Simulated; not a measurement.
Wavefunction ladder for C3H6O3, SMILES `C1OCOCO1`

```xyz
12

C    -0.941   -0.672   -0.676
O    -1.072    0.728   -0.718
C    -0.041    1.339    0.018
O     0.339    0.534    1.097
C     0.949   -0.644    0.636
O     0.406   -1.040   -0.597
H    -1.497   -1.074    0.184
H    -1.342   -1.075   -1.606
H    -0.425    2.275    0.420
H     0.823    1.531   -0.636
H     0.778   -1.399    1.414
H     2.023   -0.504    0.465
```

Total charge 0; spin multiplicity 1. The geometry is a stationary point of PBE0-D4/def2-TZVP. It is a higher conformer; a search finds a lower one. Frozen core, restricted reference. CBS rows extrapolate triple and quadruple zeta; past MP2 they add the triple-zeta difference.

```json
{"basis": "def2-SVP", "HF (Eh)": "-341.38780", "MP2 corr.": "-0.94733"}
{"basis": "def2-TZVPP", "HF (Eh)": "-341.79311", "MP2 corr.": "-1.19888"}
{"basis": "def2-QZVPP", "HF (Eh)": "-341.80880", "MP2 corr.": "-1.28787"}
```

Question: Estimate the CCSD correlation energy and the (T) correction in each basis where they were run (hartree).

Answer: 
```tsv
basis	CCSD corr.	(T)
def2-SVP	-0.99296	-0.02742
def2-TZVPP	-1.22740	-0.04884
CBS(def2)	-1.38232	as TZ
```

Wall-clock times of runs on this molecule (12 atoms): PBE0-D4/def2-SVP single point, 1.4 s; PBE0-D4/def2-TZVPP single point, 4.5 s; PBE0-D4/def2-QZVPP single point, 12 s; PBE0-D4/def2-TZVP relaxation, 26 s; MP2/def2-QZVPP single point, 43 s; PBE0-D4/def2-TZVP vibrational analysis, 3.8 min. They ran on 4 threads (processor not recorded). The program was a development build.
